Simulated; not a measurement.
football cage [(HSn)11(YSn)O14(OH)6]2+, five-coordinate site: computed trends

9 gas-phase species were relaxed and their properties computed with B3LYP-D3(BJ)/def2-SVP // PBE-D3(BJ)/def2-SVP, with PBE-D3(BJ)/def2-SVP beside it. The level after // gave the geometry. B3LYP has the VWN-RPA correlation part, as in Gaussian.

Orbital energies are measured against the vacuum level. The electron affinity is E(N) − E(N + 1) at the parent's geometry. In the def2 sets, heavy atoms carry core potentials.

A: football cage [(HSn)11(Sn)O14(OH)6]2+, five-coordinate site, radical (49 atoms, charge 2, multiplicity 2)
B: football cage [(HSn)11(methylSn)O14(OH)6]2+, five-coordinate site (53 atoms, charge 2, multiplicity 1)
C: football cage [(HSn)11(isopropylSn)O14(OH)6]2+, five-coordinate site (59 atoms, charge 2, multiplicity 1)
D: football cage [(HSn)11(n-butylSn)O14(OH)6]2+, five-coordinate site (62 atoms, charge 2, multiplicity 1)
E: football cage [(HSn)11(tert-butylSn)O14(OH)6]2+, five-coordinate site (62 atoms, charge 2, multiplicity 1)
F: football cage [(HSn)11(vinylSn)O14(OH)6]2+, five-coordinate site (54 atoms, charge 2, multiplicity 1)
G: football cage [(HSn)11(allylSn)O14(OH)6]2+, five-coordinate site (57 atoms, charge 2, multiplicity 1)
H: football cage [(HSn)11(benzylSn)O14(OH)6]2+, five-coordinate site (63 atoms, charge 2, multiplicity 1)
I: football cage [(HSn)11(trifluoromethylSn)O14(OH)6]2+, five-coordinate site (53 atoms, charge 2, multiplicity 1)

```tsv
species	HOMO (eV)	LUMO (eV)	HOMO–LUMO gap (eV)	vertical electron affinity (Delta-SCF) (eV)
A	–	–	–	–
B	-13.17	-7.67	5.49	6.55
C	-12.56	-7.60	4.96	6.50
D	-12.62	-7.60	5.03	6.49
E	-12.30	-7.57	4.72	6.48
F	-12.83	-7.66	5.17	6.55
G	-11.59	-7.64	3.95	6.54
H	-11.44	-7.60	3.85	6.51
I	-13.32	-7.90	5.42	6.77
```

The HOMO runs from -13.32 eV (I) to -11.44 eV (H), a spread of 1.88 eV. The LUMO runs from -7.90 eV (I) to -7.57 eV (E), a spread of 0.33 eV. The HOMO–LUMO gap runs from 3.85 eV (H) to 5.49 eV (B), a spread of 1.64 eV. The vertical electron affinity (Delta-SCF) runs from 6.48 eV (E) to 6.77 eV (I), a spread of 0.29 eV.

PBE minus the first level, species by species (eV):

```tsv
species	HOMO–LUMO gap	vertical electron affinity (Delta-SCF)
A	–	–
B	-1.68	0.22
C	-1.52	0.21
D	-1.58	0.21
E	-1.47	0.21
F	-1.45	0.22
G	-1.32	0.21
H	-1.24	0.22
I	-1.70	0.18
```

The mean shift of the HOMO–LUMO gap is -1.49 eV. The mean shift of the vertical electron affinity (Delta-SCF) is 0.21 eV.

Derived quantity: electronic energy of homolysis of the metal–ligand bond (relaxed doublet parts, no counterpoise, zero-point or spin–orbit term), in kcal/mol. Level 1: B3LYP-D3(BJ)/def2-SVP // PBE-D3(BJ)/def2-SVP. Level 2: CAM-B3LYP-D3(BJ)/def2-SVP // PBE-D3(BJ)/def2-SVP. Level 3: PBE-D3(BJ)/def2-SVP.

```tsv
case	level 1	level 2	level 3
allyl	57.9	59.4	57.7
trifluoromethyl	58.6	61.2	59.0
tert-butyl	68.5	69.0	67.3
isopropyl	69.7	71.0	68.8
benzyl	69.9	71.2	68.1
n-butyl	73.0	74.9	72.5
methyl	73.5	76.3	73.8
vinyl	79.6	82.4	78.3
```

At level 1 the values run from 57.9 to 79.6 kcal/mol. Level 2 differs from level 1 by 1.8 kcal/mol on average, and both put the cases in the same order. In def2-SVP the basis set superposition error makes bonds too strong.

Limits: lone species in the gas phase, one start for each with no search for lower structures at the DFT level, no frequency check at the DFT level, no zero-point, thermal or spin–orbit terms unless named.

Codes: unnamed code.
